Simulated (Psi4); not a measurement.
# C2H5NO (Acetaldoxime): CCSD(T)/def2-SVP

What is the vertical ionisation energy of C2H5NO (Acetaldoxime) at CCSD(T)/def2-SVP? 

The calculation is run with Psi4 1.11.

1 further run of the same task is left out (set aside as unsound or not needed).

### 1 Starting point

C2H5NO: 9 atoms, total charge 0, spin state singlet. SMILES: `C/C=N/O`. Geometry: relaxed at PBE0-D4/def2-TZVP. This is one conformer, not always the lowest.

Bond lengths: C1–C2 1.484 Å, C2–N3 1.265 Å, N3–O4 1.386 Å, C1–H5 1.094 Å, C1–H6 1.090 Å, C1–H7 1.094 Å, C2–H8 1.092 Å, O4–H9 0.961 Å. Some angles: C1–C2–N3 120.1°, C2–N3–O4 111.8°, C1–C2–H8 119.8°, N3–C2–H8 120.1°, C2–C1–H5 110.7°, C2–C1–H6 110.4°, C2–C1–H7 110.7°, N3–O4–H9 102.9°, H5–C1–H6 109.0°, H5–C1–H7 107.0°.

### 2 A single-point energy at CCSD(T)/def2-SVP

The input, job.json:

```json
{
  "schema_name": "qcschema_input",
  "schema_version": 1,
  "molecule": {
    "schema_name": "qcschema_molecule",
    "schema_version": 2,
    "symbols": ["C", "C", "N", "O", "H", "H", "H", "H", "H"],
    "geometry": [-1.88836552, 1.11100778, 1.30043393, -0.30033417, -0.41481378, -0.43573305, 2.08225142, -0.23173711, -0.35507954, 3.23691188, -1.79474849, -2.10995481, -3.0607894, -0.11438512, 2.48291116, -0.70613396, 2.28227893, 2.51331685, -3.17319031, 2.32904965, 0.23275757, -1.19383448, -1.69718193, -1.78422272, 5.00346565, -1.46950773, -1.84441049],
    "molecular_charge": 0,
    "molecular_multiplicity": 1,
    "fix_symmetry": "c1",
    "fix_com": true,
    "fix_orientation": true
  },
  "driver": "energy",
  "model": {
    "method": "ccsd(t)",
    "basis": "def2-SVP"
  },
  "keywords": {
    "reference": "rhf",
    "puream": true,
    "e_convergence": 1e-09,
    "d_convergence": 1e-08,
    "scf_type": "pk",
    "num_frozen_docc": 4
  }
}
```

Launch:

```
$ psi4 --qcschema job.json -n 1 --memory 2200MB
```

stdout:

```text
[...]
  Running in c1 symmetry.
[...]
  Nuclear repulsion =  118.021263546459693
[...]
  Multiplicity = 1
[...]
  Nalpha       = 16
  Nbeta        = 16
[...]
    Number of basis functions: 81
[...]
   @RHF iter   1:  -207.64029692457962   -7.09709e-01   4.67145e-03 ADIIS/DIIS
[...]
   @RHF iter  13:  -207.72871911780217   -1.90425e-12   3.11445e-09 DIIS
[...]
    Orbital Energies [Eh]
    ---------------------
    Doubly Occupied:
       1A    -20.582890     2A    -15.613054     3A    -11.274658
       4A    -11.238207     5A     -1.409734     6A     -1.151253
       7A     -0.973358     8A     -0.769184     9A     -0.719688
      10A     -0.652182    11A     -0.606969    12A     -0.567579
      13A     -0.565893    14A     -0.543820    15A     -0.437838
      16A     -0.385789
[...]
  @RHF Final Energy:  -207.72871911780217
   => Energetics <=
    Nuclear Repulsion Energy =            118.0212635464596929
    One-Electron Energy =                -516.5157729360175836
    Two-Electron Energy =                 190.7657902717557192
    Total Energy =                       -207.7287191178021715
[...]
 Multipole Moments:
 ------------------------------------------------------------------------------------
     Multipole            Electronic (a.u.)      Nuclear  (a.u.)        Total (a.u.)
 ------------------------------------------------------------------------------------
 L = 1.  Multiply by 2.5417464519 to convert [e a0] to [Debye]
 Dipole X            :        -24.5336096           24.2083743           -0.3252353
 Dipole Y            :         10.5757465          -10.4727299            0.1030166
 Dipole Z            :         12.7046723          -12.5766376            0.1280347
 Magnitude           :                                                    0.3643944
[...]
      * MP2 total energy                      = -208.356516869374872
[...]
      * CCSD total energy                     = -208.392872817312849
[...]
      * CCSD(T) total energy                  = -208.413816496473743
[...]
```

The result, in JSON:

```text
{
 "driver": "energy",
 "model": {
  "method": "ccsd(t)",
  "basis": "def2-SVP"
 },
 "success": true,
 "return_result": -208.41381649647374,
 "properties": {
  "calcinfo_nbasis": 81,
  "calcinfo_nmo": 81,
  "calcinfo_nalpha": 16,
  "calcinfo_nbeta": 16,
  "calcinfo_natom": 9,
  "nuclear_repulsion_energy": 118.02126354645969,
  "return_energy": -208.41381649647374,
  "scf_one_electron_energy": -516.5157729360176,
  "scf_two_electron_energy": 190.76579027175572,
  "scf_dipole_moment": [-0.32523529992274547, 0.10301656377719581, 0.12803468792537842],
  "scf_total_energy": -207.72871911780217,
  "scf_iterations": 13,
  "mp2_same_spin_correlation_energy": -0.15499267791780785,
  "mp2_opposite_spin_correlation_energy": -0.4728050736543981,
  "mp2_singles_energy": -5.739594917902032e-28,
  "mp2_doubles_energy": -0.627797751572206,
  "mp2_correlation_energy": -0.627797751572206,
  "mp2_total_energy": -208.35651686937487,
  "ccsd_same_spin_correlation_energy": -0.13809454280900912,
  "ccsd_opposite_spin_correlation_energy": -0.5260591567011803,
  "ccsd_singles_energy": 0.0,
  "ccsd_doubles_energy": -0.6641536995101894,
  "ccsd_correlation_energy": -0.6641536995101894,
  "ccsd_total_energy": -208.39287281731285,
  "ccsd_iterations": 16,
  "ccsd_prt_pr_correlation_energy": -0.6850973786711014,
  "ccsd_prt_pr_total_energy": -208.41381649647374
 }
}
```

It took 21 s on 1 thread of Intel Xeon 6975P-C (Granite Rapids), shared host; peak memory 0.46 GiB.

### 3 The doublet cation

The input, input.in:

```
memory 2.2 GB

molecule system {
  1 2
  C     -0.999280     0.587920     0.688160
  C     -0.158930    -0.219510    -0.230580
  N      1.101880    -0.122630    -0.187900
  O      1.712900    -0.949740    -1.116540
  H     -1.619700    -0.060530     1.313900
  H     -0.373670     1.207730     1.329990
  H     -1.679180     1.232480     0.123170
  H     -0.631750    -0.898110    -0.944170
  H      2.647720    -0.777630    -0.976020
  units angstrom
  symmetry c1
}

set {
  basis           def2-SVP
  reference       uhf
  puream          true
  e_convergence   1e-09
  d_convergence   1e-08
  scf_type        pk
  num_frozen_docc 4
  maxiter         100
}

e, wfn = energy("ccsd(t)", return_wfn=True)
print_variables()
```

Launch:

```
$ psi4 input.in input.out -n 1
```

input.out:

```text
[...]
  Running in c1 symmetry.
[...]
  Nuclear repulsion =  118.021263467320495
[...]
  Multiplicity = 2
[...]
  Nalpha       = 16
  Nbeta        = 15
[...]
    Number of basis functions: 81
[...]
   @UHF iter   1:  -207.23678160347882   -3.06194e-01   5.75204e-03 DIIS/ADIIS
[...]
   @UHF iter  24:  -207.38616569775854   -5.91456e-11   8.80251e-09 DIIS
[...]
   @S^2 Observed:                8.773817083E-01
[...]
    Orbital Energies [Eh]
    ---------------------
    Alpha Occupied:
       1A    -20.896990     2A    -16.001973     3A    -11.572964
       4A    -11.450381     5A     -1.739335     6A     -1.482762
       7A     -1.219696     8A     -1.099763     9A     -1.024874
      10A     -0.954970    11A     -0.940608    12A     -0.858513
      13A     -0.793602    14A     -0.786618    15A     -0.759867
      16A     -0.724134
    Alpha Virtual:
      17A     -0.109398    18A     -0.022849    19A      0.007506
      20A      0.036877    21A      0.081430    22A      0.087104
      23A      0.104577    24A      0.181101    25A      0.216036
[...]
  @UHF Final Energy:  -207.38616569775854
   => Energetics <=
    Nuclear Repulsion Energy =            118.0212634673204946
    One-Electron Energy =                -507.4965554196659241
    Two-Electron Energy =                 182.0891262545868585
    Total Energy =                       -207.3861656977585426
  UHF NO Occupations:
  HONO-2 :   14  A 1.9960867
  HONO-1 :   15  A 1.9413923
[...]
 Multipole Moments:
 ------------------------------------------------------------------------------------
     Multipole            Electronic (a.u.)      Nuclear  (a.u.)        Total (a.u.)
 ------------------------------------------------------------------------------------
 L = 1.  Multiply by 2.5417464519 to convert [e a0] to [Debye]
 Dipole X            :          3.7862894           -3.7131397            0.0731497
 Dipole Y            :         -1.4267933            1.5912147            0.1644214
 Dipole Z            :         -1.7376858            1.9126704            0.1749845
 Magnitude           :                                                    0.2510077
[...]
      * MP2 total energy                      = -207.966563197409016
[...]
      * CCSD total energy                     = -208.016523773079228
[...]
      * CCSD(T) total energy                     = -208.037605847976948
[...]
```

It took 89 s on 1 thread of Intel Xeon 6975P-C (Granite Rapids), shared host; peak memory 0.49 GiB.

### 4 Summary of results

At CCSD(T)/def2-SVP, 4 core orbitals frozen:

| quantity | value |
| --- | --- |
| singlet C2H5NO: total energy | -208.41382 Eh |
| singlet C2H5NO: HOMO energy (Hartree–Fock orbitals) | -10.50 eV |
| singlet C2H5NO: LUMO energy (Hartree–Fock orbitals) | 4.66 eV |
| singlet C2H5NO: HOMO–LUMO gap (Hartree–Fock orbitals) | 15.16 eV |
| singlet C2H5NO: correlation energy (4 core orbitals frozen) | -685.1 mEh |
| singlet C2H5NO: (T) correction | -20.94 mEh |
| singlet C2H5NO: T1 diagnostic | 0.013 |
| doublet cation: total energy | -208.03761 Eh |
| doublet cation: HOMO energy (Hartree–Fock orbitals) (highest over α and β) | -18.16 eV |
| doublet cation: LUMO energy (Hartree–Fock orbitals) (lowest over α and β) | -6.95 eV |
| doublet cation: correlation energy (4 core orbitals frozen) | -651.4 mEh |
| doublet cation: (T) correction | -21.08 mEh |
| doublet cation: ⟨S²⟩ of the reference determinant | 0.877 |
| doublet cation: T1 diagnostic | 0.044 |
| vertical ionisation energy (to the doublet cation) | 10.237 eV |

**Reading.** Removing an electron at fixed nuclei costs 10.24 eV (236 kcal/mol). The triples (singlet C2H5NO) make up 3.1 % of the correlation energy. ⟨S²⟩ (doublet cation) is 0.88 where a pure doublet has 0.75: the reference is spin-contaminated. The triples (doublet cation) make up 3.2 % of the correlation energy.
